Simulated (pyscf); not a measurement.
**Routes from HO–BH–CH₂–CH₂–OH (SMILES OBCCO)**

The steps listed break two bonds and form one (row 1) or break three and form two (row 2). Each was searched with GFN2-xTB (tblite) first. Single points on ωB97X-D3(BJ)/def2-SVP structures (PySCF, gas phase). Energies: ωB97M-D3(BJ)/def2-TZVP, kJ/mol, from the reactant's lowest minimum found, singlet surface; ΔG‡ with ideal gas, 1 atm, RRHO with modes under 100 cm⁻¹ raised to 100, one conformer, R ln 2 for chiral ones without a mode under 150 cm⁻¹.

```
products                       type    ΔE‡      ΔE  ΔG‡ 298 K  ΔG‡ 900 K  ν‡ (cm⁻¹)
------------------  ---------------  -----  ------  ---------  ---------  ---------
HO–BH–OH + H₂C=CH₂      elimination  111.0   -73.1      108.0      119.6       595i
H₂C=CH–OH + H₂B–OH  multi-bond step  410.4  +120.5      386.9      381.1       400i
```

Row 2: This saddle moves two hydrogens, one from the carbon next to boron onto boron and one from the C–OH carbon onto its neighbour. It is not the plain retro-hydroboration, in which a hydrogen of the C–OH carbon goes straight to boron; that route gives the same products, is not listed here and is expected to be much lower. On the product side the descent ends in a complex, 22.8 kJ/mol under the separated species and 315.4 kJ/mol under the saddle at ωB97X-D3(BJ)/def2-TZVP. 

Plain bond fissions and candidates not yet searched are not listed, and one of them may be faster. Each barrier is that of the saddle found; lower ones may exist.
